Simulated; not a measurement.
# Molecular dynamics of C2F, charge -1

The input (input.yaml):

```yaml
crystal:
  periodic: [false, false, false]
  atoms:
    - { symbol: C, position_ang: [0.529996, 1.107527, 0.413978] }
    - { symbol: C, position_ang: [0.011595, 0.024247, 0.00906] }
    - { symbol: F, position_ang: [-0.54159, -1.131784, -0.423037] }
total_charge: -1
basis:
  gaussian: { orbitals: def2-SVP }
hamiltonian:
  xc: pbe
  dispersion: d4
md:
  timestep: 2.0
  n_steps: 166
  ensemble: nvt_nose_hoover
  temperature: 500.0
  initial_velocities: maxwell_boltzmann
  seed: 525071
scf:
  lower_state_search: "off"
```

Command:

```bash
$ dft run input.yaml --threads 1 --pin off --max-ram 2048MiB --backend cpu --events-out ev --progress --plain --runs-dir out
```

It starts from a relaxed structure.

Output, in part (step lines, the closing report, with atoms numbered from 0):

```
md step     0: t =     0.00 fs  T =   500.0 K  F+E_penalty+E_count = -4778.29772138 eV  E_kin = 0.064630 eV  conserved = -4778.23309138 eV  (16 SCF iters)
md step     1: t =     2.00 fs  T =   277.4 K  F+E_penalty+E_count = -4778.26451887 eV  E_kin = 0.035859 eV  conserved = -4778.22866162 eV  (20 SCF iters)
md step     2: t =     4.00 fs  T =    66.7 K  F+E_penalty+E_count = -4778.23198016 eV  E_kin = 0.008624 eV  conserved = -4778.22336488 eV  (21 SCF iters)
md step     3: t =     6.00 fs  T =   304.8 K  F+E_penalty+E_count = -4778.26886737 eV  E_kin = 0.039397 eV  conserved = -4778.22950531 eV  (21 SCF iters)
md step     4: t =     8.00 fs  T =   480.4 K  F+E_penalty+E_count = -4778.29498559 eV  E_kin = 0.062095 eV  conserved = -4778.23299277 eV  (20 SCF iters)
md step     5: t =    10.00 fs  T =   237.8 K  F+E_penalty+E_count = -4778.25827317 eV  E_kin = 0.030739 eV  conserved = -4778.22770336 eV  (20 SCF iters)
md step     6: t =    12.00 fs  T =    41.1 K  F+E_penalty+E_count = -4778.22927466 eV  E_kin = 0.005307 eV  conserved = -4778.22416866 eV  (21 SCF iters)
md step     7: t =    14.00 fs  T =   239.1 K  F+E_penalty+E_count = -4778.25866941 eV  E_kin = 0.030902 eV  conserved = -4778.22801540 eV  (21 SCF iters)
[... lines left out ...]
Total energy: -4778.06417210 eV, -175.5906196364 hartree
Atom 0 at     0.534503     1.078714     0.411825 Å, force     2.587594     5.049094     1.968009 eV/Å
Atom 1 at     0.000536     0.077466     0.011748 Å, force    -3.170859    -6.572442    -2.468779 eV/Å
Atom 2 at    -0.537448    -1.147213    -0.423375 Å, force     0.583265     1.523349     0.500770 eV/Å
Dipole moment:    -0.458404    -0.960948    -0.358506 e Å
```

The steps, from the saved trajectory:

```
time (fs)  T (K)  potential energy less start (eV)  conserved less start (meV/atom)
      0.0    500                             0.000                             0.00
     10.0    238                             0.039                             1.80
     20.0     15                             0.073                             3.22
     30.0    151                             0.053                             2.14
     40.0    473                             0.006                             0.01
     50.0    424                             0.016                             0.64
     60.0     99                             0.067                             2.96
     70.0    103                             0.070                             3.07
     80.0    389                             0.029                             1.01
     90.0    514                             0.016                             0.62
    100.0    273                             0.058                             2.55
    110.0    100                             0.092                             4.13
    120.0    443                             0.048                             1.70
    130.0    727                             0.016                             0.21
    140.0    480                             0.066                             2.70
    150.0    157                             0.131                             6.25
    160.0    365                             0.117                             5.41
    170.0   1130                             0.024                             0.52
    180.0   1231                             0.030                             0.25
    190.0    392                             0.178                             7.13
    200.0    174                             0.235                            11.12
    210.0    865                             0.151                             6.96
    220.0   1976                             0.006                             0.18
    230.0   1581                             0.074                             1.26
    240.0    179                             0.293                            11.39
    250.0    242                             0.292                            12.55
    260.0   1286                             0.141                             6.86
    270.0   2142                             0.011                             0.91
    280.0   1315                             0.121                             4.25
    290.0    112                             0.290                            11.20
    300.0    419                             0.240                             9.87
    310.0   1503                             0.071                             3.16
    320.0   1567                             0.050                             2.94
    330.0    946                             0.126                             5.17
```

All steps were run. The conserved energy wandered by up to 14.9 meV per atom (net 11.8 meV per atom), which is poor conservation. The mean temperature of the second half is 90 % above the set value. A run of 0.33 ps of so small a system gives no equilibrium averages. Limits of this set-up: an anion without diffuse functions, the dipole of an ion depends on the origin.

The same pairs are bonded in the first frame and the last. Pairs count as bonded within 1.25 times the sum of covalent radii (0.12 Å more for H–H).

Last frame:

```xyz
3
Properties=species:S:1:pos:R:3
C 0.534 1.079 0.412
C 0.001 0.077 0.012
F -0.537 -1.147 -0.423
```

Time of the run: 55 s on 1 thread of Intel(R) Xeon(R) Platinum 8375C CPU @ 2.90GHz (Ice Lake), with other jobs on the host, peak memory 0.1 GiB.
